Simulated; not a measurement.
# C4H6, singlet: the ladder up to RCCSDT(Q)

Geometry: MP2(full)/6-31G*, from the G2/97 set.

```tsv
atom	x (Å)	y (Å)	z (Å)
C	0.0000	1.1313	0.3107
C	0.0000	-1.1313	0.3107
C	0.7480	0.0000	-0.3115
C	-0.7480	0.0000	-0.3115
H	0.0000	1.2370	1.3979
H	0.0000	2.0774	-0.2274
H	0.0000	-1.2370	1.3979
H	0.0000	-2.0774	-0.2274
H	1.4144	0.0000	-1.1613
H	-1.4144	0.0000	-1.1613
```

Basis cc-pVDZ. Only valence electrons are correlated (noble-gas cores frozen), which leaves 22 electrons in 82 orbitals. Prefix R: restricted or restricted open-shell reference. Active spaces: frontier = (8e, 8o) about the gap.

Full CI isn't at hand for all of this; RCCSDT(Q) serves as the reference, and is uncertain by about the last step of the cluster series.

```
UHF ⟨S²⟩                          : 0.000
T1 diagnostic (RCCSD)             : 0.0074
largest doubles amplitude (RCCSD) : 0.053
```

| level | E − E(RCCSDT(Q)) (mEh) | share of correlation (%) | wall time |
| --- | --- | --- | --- |
| RHF | 611.18 | 0.00 | – |
| RMP2 | 60.75 | 90.06 | – |
| CISD | 105.76 | 82.70 | 19 s |
| RCCSD | 22.70 | 96.29 | – |
| RCCSD(T) | 1.91 | 99.69 | 2.9 s |
| BCCD(T) | 1.87 | 99.69 | 3.6 s |
| RCCSDT | 1.47 | 99.76 | – |
| CASSCF (frontier space) | 524.15 | 14.24 | – |
| NEVPT2 (frontier space) | 77.07 | 87.39 | 12 s (H100) |
| MRCISD (frontier space) | 79.71 | 86.96 | – |
| MRCISD+Q (frontier space) | 14.99 | 97.55 | 13 s (H100) |

The correlation energy at RCCSDT(Q), counted from RHF, is -16.631 eV. That run took 13 s on 2 threads of AMD EPYC 7R13 with a shared H100 80 GB, shared host.

Times hold each run's SCF and search for its determinant on a shared host, so for small cases they say little of a method's own cost; rows without a card ran on 1 thread of AMD EPYC 7R13.

Atomization energy (electronic, same basis, no zero-point term; atoms at the same level, unrestricted beside the R rows where the molecule is a closed shell, with restricted open-shell steps beyond CCSDT(Q)) at RCCSDT(Q): 3822.6 kJ/mol. Errors of other levels:

| level | error (kJ/mol) |
| --- | --- |
| RHF | -825.8 |
| RMP2 | 75.8 |
| CISD | -259.3 |
| RCCSD | -46.4 |
| RCCSD(T) | -1.5 |
| BCCD(T) | -1.0 |
| RCCSDT | -3.6 |

This basis is far from its limit, so the value isn't to be set against a measured one. Truncated CI isn't size-consistent, which counts against it in atomization.
